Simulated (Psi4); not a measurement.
**NH3 (ammonia) at r2SCAN/cc-pVDZ**

Aim: the vertical electron affinity of NH3 (ammonia) at r2SCAN/cc-pVDZ, from 2 runs. 

The calculation is run with Psi4 1.11.

4 further runs of the same task are left out: 4 set aside as unsound or not needed. Runs told in other sessions of the task aren't counted.

### Step 1. The system as given

NH3 has 4 atoms, charge 0, and is taken as a singlet. SMILES: `N`. The coordinates come from a PBE0-D4/def2-TZVP relaxation.

Bond lengths: N1–H2 1.013 Å, N1–H3 1.013 Å, N1–H4 1.013 Å. Angles: H2–N1–H3 107.1°, H2–N1–H4 107.1°, H3–N1–H4 107.1°.

### Step 2. A single-point energy at r2SCAN/cc-pVDZ

Input file calc.inp:

```
memory 1.6 GB

molecule geom {
  0 1
  N     -0.069910     0.249470     0.110930
  H      0.490470    -0.301820     0.749180
  H     -0.887480    -0.301940    -0.118910
  H      0.466920     0.354280    -0.741200
  symmetry c1
}

set globals {
  puream               true
  scf_type             pk
  dft_radial_points    75
  dft_spherical_points 302
}

e = energy('r2scan/cc-pVDZ')
```

Run with:

```bash
psi4 -n 1 calc.inp calc.out
```

calc.out:

```text
[...]
  Running in c1 symmetry.
[...]
  Nuclear repulsion =   11.949539011427511
[...]
  Multiplicity = 1
[...]
  Nalpha       = 5
  Nbeta        = 5
[...]
    Number of basis functions: 29
[...]
   @RKS iter   1:   -56.29990366885436   -1.21477e-01   2.47027e-02 DIIS/ADIIS
[...]
   @RKS iter   7:   -56.51811103158850   -1.94159e-09   2.03548e-07 DIIS
[...]
    Orbital Energies [Eh]
    ---------------------
    Doubly Occupied:
       1A    -14.137707     2A     -0.804341     3A     -0.414399
       4A     -0.414394     5A     -0.211042
[...]
  @RKS Final Energy:   -56.51811103158850
   => Energetics <=
    Nuclear Repulsion Energy =             11.9495390114275111
    One-Electron Energy =                 -99.7460469521951580
    Two-Electron Energy =                  39.2928615940196622
    DFT Exchange-Correlation Energy =      -8.0144646848405205
    Empirical Dispersion Energy =           0.0000000000000000
    VV10 Nonlocal Energy =                  0.0000000000000000
    Total Energy =                        -56.5181110315884965
[...]
 Multipole Moments:
 ------------------------------------------------------------------------------------
     Multipole            Electronic (a.u.)      Nuclear  (a.u.)        Total (a.u.)
 ------------------------------------------------------------------------------------
 L = 1.  Multiply by 2.5417464519 to convert [e a0] to [Debye]
 Dipole X            :         -0.0601529            0.2156503            0.1554973
 Dipole Y            :          0.2146307           -0.7695439           -0.5549132
 Dipole Z            :          0.0954370           -0.3421840           -0.2467470
 Magnitude           :                                                    0.6268909
[...]
```

Wall time 8.4 s (1 thread of Intel Xeon Platinum 8259CL at 2.50GHz (Skylake/Cascade Lake), shared host); peak memory 0.42 GiB.

### Step 3. The doublet anion, same level

Input file input.inp:

```
memory 1600 MB

molecule molecule1 {
  -1 2
  N     -0.069910     0.249470     0.110930
  H      0.490470    -0.301820     0.749180
  H     -0.887480    -0.301940    -0.118910
  H      0.466920     0.354280    -0.741200
  symmetry c1
}

set {
  basis                cc-pVDZ
  reference            uks
  puream               true
  scf_type             pk
  dft_radial_points    75
  dft_spherical_points 302
  maxiter              100
}

energy_value, wavefunction = energy("r2scan", return_wfn=True)
```

Run with:

```bash
psi4 -n 1 input.inp input.out
```

input.out:

```text
[...]
  Running in c1 symmetry.
[...]
  Nuclear repulsion =   11.949539011427511
[...]
  Multiplicity = 2
[...]
  Nalpha       = 6
  Nbeta        = 5
[...]
    Number of basis functions: 29
[...]
   @UKS iter   1:   -56.05065001507035    1.27777e-01   2.87550e-02 ADIIS/DIIS
[...]
   @UKS iter   8:   -56.37034699485061   -8.80978e-09   3.08203e-07 DIIS
[...]
   @S^2 Observed:                7.535696498E-01
[...]
    Orbital Energies [Eh]
    ---------------------
    Alpha Occupied:
       1A    -13.841865     2A     -0.522783     3A     -0.139839
       4A     -0.139833     5A      0.055521     6A      0.241948
    Alpha Virtual:
       7A      0.333638     8A      0.333642     9A      0.774471
      10A      0.774479    11A      0.892465    12A      1.004146
      13A      1.088409    14A      1.088413    15A      1.355127
      16A      1.355140    17A      1.417097    18A      1.790959
      19A      1.953410    20A      1.995829    21A      1.995833
      22A      2.293848    23A      2.293853    24A      2.540204
      25A      2.812697    26A      2.812710    27A      2.954490
[...]
  @UKS Final Energy:   -56.37034699485061
   => Energetics <=
    Nuclear Repulsion Energy =             11.9495390114275111
    One-Electron Energy =                -102.3985264675196305
    Two-Electron Energy =                  42.2934544125667315
    DFT Exchange-Correlation Energy =      -8.2148139513252278
    Empirical Dispersion Energy =           0.0000000000000000
    VV10 Nonlocal Energy =                  0.0000000000000000
    Total Energy =                        -56.3703469948506068
  UHF NO Occupations:
  HONO-2 :    4  A 1.9992183
  HONO-1 :    5  A 1.9992180
[...]
 Multipole Moments:
 ------------------------------------------------------------------------------------
     Multipole            Electronic (a.u.)      Nuclear  (a.u.)        Total (a.u.)
 ------------------------------------------------------------------------------------
 L = 1.  Multiply by 2.5417464519 to convert [e a0] to [Debye]
 Dipole X            :         -0.2569569            0.2156503           -0.0413067
 Dipole Y            :          0.9172522           -0.7695439            0.1477083
 Dipole Z            :          0.4078850           -0.3421840            0.0657010
 Magnitude           :                                                    0.1668550
[...]
```

Run time: 12 s. Hardware: 1 thread of Intel Xeon Platinum 8259CL at 2.50GHz (Skylake/Cascade Lake), shared host; peak memory 0.41 GiB.

### Step 4. Outcome

At r2SCAN/cc-pVDZ:

| quantity | value |
| --- | --- |
| singlet NH3: total energy | -56.51811 Eh |
| singlet NH3: dipole moment | 1.59 D |
| singlet NH3: HOMO energy | -5.74 eV |
| singlet NH3: LUMO energy | 2.10 eV |
| singlet NH3: HOMO–LUMO gap | 7.84 eV |
| doublet anion: total energy | -56.37035 Eh |
| doublet anion: HOMO energy (highest over α and β) | 6.58 eV |
| doublet anion: LUMO energy (lowest over α and β) | 8.75 eV |
| doublet anion: ⟨S²⟩ | 0.754 |
| vertical electron affinity (to the doublet anion) | -4.021 eV |

**Reading.** The anion lies 4.02 eV (93 kcal/mol) above the neutral: the electron isn't bound at this level, and such a value depends on the basis. Without diffuse functions anions come out too high. The HOMO (doublet anion) lies at positive energy, 6.58 eV, from the functional's self-interaction, a short basis or an electron that isn't bound; only total energies against the neutral tell.
